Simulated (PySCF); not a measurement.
# How does the mean 13C shielding change from KT3/pcSseg-2 to wB97X-D/pcSseg-2?

All runs: PySCF with density fitting, gas phase, non-relativistic, closed shells, each molecule at its own PBE0-D3(BJ)/def2-TZVP geometry. Shieldings use GIAOs. KT3: no exact exchange; wB97X-D: range-separated exact exchange.

Mean 13C shielding (ppm):

| molecule | KT3/pcSseg-2 | wB97X-D/pcSseg-2 |
| --- | --- | --- |
| CCCF | 139.6 | 143.4 |
| N#CCCCl | 122.2 | 121.7 |
| C[C@@H](Cl)C#N | 119.9 | ? |
| C#CCCl | 120.4 | 117.8 |
| O=C1CCC(=O)O1 | 82.8 | 79.7 |
| CC(=O)O | 89.7 | 84.3 |
| CC | 172.3 | 177.0 |
| CC(C)F | 135.8 | 138.7 |
| CC(C)(Cl)Cl | 120.5 | 124.8 |
| C=C=CCl | 52.8 | 45.7 |

**Question.** What should wB97X-D/pcSseg-2 give for `C[C@@H](Cl)C#N`?

**Answer.** The functional change moves the other 9 molecules by -0.3 ppm on average (standard deviation 4.5), which puts `C[C@@H](Cl)C#N` at 119.9 − 0.3 = 119.6 ppm. A straight line through the pairs, y = 1.111x − 13.11, gives 120.1 ppm. The run gave 120.0 ppm: the mean change misses by 0.4, the line by 0.1 ppm.

**Question.** Which of the two rules would one have trusted beforehand?

**Answer.** Leaving out each listed molecule in turn and predicting it from the rest, the mean change misses by 4.26 ppm on average and the line by 2.01; so the fitted line, and for `C[C@@H](Cl)C#N` it was the closer one.

**Question.** Is the change the same for all, and does it alter the order of the molecules?

**Answer.** Among the 9 molecules with both values given it runs from -7.1 ppm for `C=C=CCl` to +4.7 ppm for `CC`; `C[C@@H](Cl)C#N` moves by +0.1 ppm, inside this range. The change is not of one sign for all. Of the 36 pairs among the 9, 1 changes order, the widest-spaced at KT3/pcSseg-2 being `N#CCCCl` and `CC(C)(Cl)Cl`, 1.7 ppm apart there.

Neither level serves as a reference here, and other classes of molecule may behave otherwise.

Wall times with 7 to 11 atoms in the input: wB97X-D/pcSseg-2 NMR shielding (10 runs), 5.9 to 48 s each; KT3/pcSseg-2 NMR shielding (10 runs), 7.1 to 57 s each. They ran on one thread of various Arm Neoverse and Intel Xeon processors. This isn't a like-for-like benchmark. The hosts were shared with other jobs, which can slow a run.
